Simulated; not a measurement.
`C#CCCN` + H₂O → `NCCO` + `C#C`  (formal hydrolysis of a C–C bond)

Gas-phase electronic energies from the program, PBE0-D4/def2-TZVP geometries. CCSD(T)/CBS is the MP2 limit (def2-TZVPP, def2-QZVPP) plus CCSD(T) − MP2 in def2-TZVPP, frozen cores. This one scheme is used for every species. Functionals use def2-TZVPP. One conformer a species, not always the lowest.

`C#CCCN`:

Cartesian coordinates in Å:
```
C 0.882 0.389 2.640
C 0.205 0.247 1.659
C -0.584 0.076 0.453
C 0.277 -0.025 -0.804
N -0.576 -0.167 -1.971
H 1.475 0.517 3.514
H -1.281 0.911 0.336
H -1.196 -0.829 0.549
H 1.004 -0.839 -0.670
H 0.852 0.899 -0.908
H -0.032 -0.103 -2.821
H -1.026 -1.075 -1.976
```

H₂O:

Z-matrix (Å, degrees):
```
O
H 1 0.960
H 1 0.960 2 105.1
```

`NCCO`:

Cartesian coordinates in Å:
```
N -0.040 1.239 -0.876
C 0.409 -0.127 -0.673
C -0.374 -0.762 0.447
O -0.061 -0.064 1.641
H 0.075 1.754 -0.011
H 0.521 1.702 -1.578
H 0.229 -0.702 -1.587
H 1.481 -0.217 -0.435
H -1.445 -0.688 0.220
H -0.103 -1.823 0.533
H -0.691 -0.313 2.319
```

`C#C`:

```xyz
4

C     0.366   -0.406    0.243
C    -0.366    0.406   -0.243
H     1.018   -1.129    0.675
H    -1.018    1.129   -0.675
```

```
 species  PBE0-D4 energy (Eh)
`C#CCCN`           -211.14278
     H₂O            -76.38097
  `NCCO`           -210.23978
   `C#C`            -77.25790
```

(1) Work out ΔE.

Largest T1 diagnostic among the species: 0.013.

## Answers

(1) ΔE = (-210.23978) + (-77.25790) − (-211.14278) − (-76.38097) = 0.02607 Eh = +68.4 kJ/mol. CCSD(T)/CBS gives +65.8 kJ/mol.

In def2-TZVPP, CCSD(T) changes the Hartree–Fock value by +7.5 kJ/mol (the triples alone add +0.9 kJ/mol) and MP2 changes it by +16.4 kJ/mol.

Wall times of runs on species here (3 to 12 atoms): PBE0-D4/def2-TZVPP single point (4 runs), 0.2 to 7.5 s each on 2 to 4 threads; PBE0-D4/def2-TZVP vibrational analysis (3 runs), 0.8 s to 4.9 min each on 2 threads; CCSD(T)/def2-QZVPP single point (3 runs), 1.4 to 20 s each on 2 threads, plus one NVIDIA H100 GPU for one of the runs; MP2/def2-QZVPP single point, 34 s on 4 threads. The processor was Arm Neoverse N1 (where recorded). Some hosts and some GPUs were shared with other jobs. The program was a development build.
